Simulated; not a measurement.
`CN(C)P` + `OCS` → `OCSP` + `CNC`  (ligand exchange at a P–N bond)

Calculated with an electronic-structure code (gas phase, PBE0-D4/def2-TZVP geometries, no zero-point term in ΔE). CCSD(T)/CBS adds triple-zeta CCSD(T) − MP2 to the extrapolated MP2 energy (def2 sets, frozen cores). DFT in def2-TZVPP. B3LYP here is the variant with VWN-RPA as its local correlation; programs differ in this. HSE06 is defined as in plane-wave codes. Each species was taken in one conformer, which may not be the lowest.

| level | ΔE (kJ/mol) | difference from CCSD(T)/CBS |
| --- | --- | --- |
| PBE-D4 | -44.6 | -11.2 |
| revPBE-D4 | -42.7 | -9.3 |
| r2SCANh-D4 | -40.4 | -7.0 |
| HSE06-D4 | -40.7 | -7.3 |
| BHLYP-D4 | -30.9 | 2.5 |
| CAM-B3LYP-D4 | -28.3 | 5.1 |
| ωB97M-V | -31.5 | 1.9 |
| revPBE | -47.7 | -14.3 |
| BLYP | -40.3 | -6.9 |
| r2SCAN | -42.0 | -8.6 |
| B3LYP | -36.5 | -3.1 |
| HSE06 | -41.4 | -8.0 |
| CAM-B3LYP | -29.0 | 4.4 |
| CCSD(T)/def2-TZVPP | -29.6 | 3.8 |
| HF/CBS(def2) | -25.1 | 8.3 |
| MP2/CBS(def2) | -33.4 | 0.0 |
| CCSD(T)/CBS | -33.4 | 0 |

Problem. What do rigid-rotor, harmonic-oscillator terms from PBE0-D4/def2-TZVP frequencies (298.15 K, 1 bar) make of the CCSD(T)/CBS value? (Estimate.)

Solution. The program gave: ΔZPE = +8.4 kJ/mol, ΔH = -25.5 kJ/mol, ΔS = -2 J/(mol·K), ΔG = -25.0 kJ/mol.

Largest T1 diagnostic among the species: 0.013.

Leaving LDA and LC-ωPBE aside and taking each functional with its dispersion term where it has one, the values spread over 16.3 kJ/mol, from PBE-D4 to CAM-B3LYP-D4. LDA lies +8.0 kJ/mol from PBE without D4. At CCSD(T), def2-SVP lies +10.2 kJ/mol from the extrapolated value and def2-TZVPP +3.8 kJ/mol. From PBE to PBE0 (25 % exact exchange), in def2-TZVPP and without D4, ΔE moves by +4.5 kJ/mol.

CCSD(T)/CBS has its own doubt, a few kJ/mol and more with outer-core shells, so smaller differences from it don't rank the levels.

Wall times of runs on species here (7 to 12 atoms): revPBE-D4/def2-TZVPP single point (4 runs), 0.95 to 4.3 s each; PBE0-D4/def2-TZVPP single point (4 runs), 1.2 to 7 s each; CCSD(T)/def2-SVP single point (4 runs), 0.7 to 5.5 s each; r2SCANh-D4/def2-TZVPP single point (4 runs), 1.9 to 9.5 s each; wB97M-V/def2-TZVPP single point (4 runs), 3.8 to 21 s each; PBE0-D4/def2-TZVP vibrational analysis (4 runs), 35 s to 4.5 min each. They ran on 2 to 4 threads of various Arm Neoverse and Intel Xeon processors (where recorded). Some hosts were shared with other jobs. The program was a development build.
